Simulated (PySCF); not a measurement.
Structure problem from calculated spectra and properties.

Elements present: C, H, N and O. Monoisotopic mass: 87.0684 u.

| Quantity | Value |
| --- | --- |
| NMR, other nuclei | isotropic shieldings of nuclei other than C and H, by class: 144 (1 N), -83 (1 O) ppm [GIAO B97-2/pcSseg-2] |
| 1H NMR | chemical shifts (computed TMS as zero) by class: 2.96 (3 H), 2.95 (3 H), 2.00 (3 H) ppm [GIAO B97-2/pcSseg-2] |
| Rotational structure | rotational constants A, B, C: 4.970, 3.449, 2.117 GHz [PBE0-D3(BJ)/def2-TZVP] |
| Dipole | 3.88 D [B97-2/pcSseg-2] |
| 13C NMR | chemical shifts (computed TMS as zero) by class: 172.7 (1 C), 38.8 (1 C), 33.9 (1 C), 23.6 (1 C) ppm [GIAO B97-2/pcSseg-2] |

Gas-phase values; electronic properties from PySCF, density fitting. Levels stand in brackets. One conformer (not necessarily the lowest) at the PBE0-D3(BJ)/def2-TZVP geometry, without solvent, vibrations or thermal averaging. NMR classes are plain means over equivalent atoms (diastereotopic ones count apart unless rotation or inversion swaps them), as if these changed places fast.

Question: Which formula fits the mass and the elements?

Answer: C4H9NO (calculated 87.0684). No other formula that holds each of these elements comes within 0.0003 u with a fitting electron parity and a possible valence count.

Question: What is the compound? Reason from the data.

Answer: Numbering: `[CH3:1][C:2](=[O:3])[N:4]([CH3:5])[CH3:6]`. Its formula, C4H9NO, gives 1 degree of unsaturation: 0 rings and 1 π bond in the structure found. 4 carbons fall into 4 classes; from least to most shielded: amide carbonyl carbon [C2] (172.7 ppm), N-methyl carbon [C6] (38.8 ppm), N-methyl carbon [C5] (33.9 ppm), methyl carbon next to a carbonyl [C1] (23.6 ppm). Hydrogen classes from least to most shielded: 3 H on an N-methyl carbon, C5 (2.96 ppm, a mean of values up to 2.9 ppm apart in this geometry), 3 H on an N-methyl carbon, C6 (2.95 ppm, a mean of values up to 0.8 ppm apart in this geometry), 3 H on a methyl carbon next to a carbonyl, C1 (2.00 ppm). The other shieldings belong to: 144 ppm, amide nitrogen [N4]; -83 ppm, amide oxygen [O3]. By its constants the optimised geometry is an asymmetric top. Structure: N,N-dimethylacetamide (`CC(=O)N(C)C`). Computed isomers that give other values at the same levels: `CCC(=O)NC` (13C chemical shifts (computed TMS as zero) by class: 176.0 (1 C), 31.2 (1 C), 26.0 (1 C), 10.6 (1 C) ppm); `CCCC(N)=O` (13C chemical shifts (computed TMS as zero) by class: 176.4 (1 C), 39.6 (1 C), 21.7 (1 C), 16.4 (1 C) ppm); `C1COCCN1` (13C chemical shifts (computed TMS as zero) by class: 74.2 (2 C), 51.0 (2 C) ppm). The assignments are read from this structure; whether some other isomer fits the data as well wasn't checked.

Shape of the structure used: `[CH3:1][C:2](=[O:3])[N:4]([CH3:5])[CH3:6]`: C1–C2–N4–C5 -178°.

Wall time of the runs with 15 atoms in the input: B97-2/pcSseg-2 NMR shielding (4 runs), 29 to 48 s each; PBE0-D3(BJ)/def2-TZVP geometry optimisation, 2.5 min. They ran on one thread of AMD EPYC 9R45 or Arm Neoverse V1. Each time covers all that its run computed. The hosts were shared, so the times are rough.
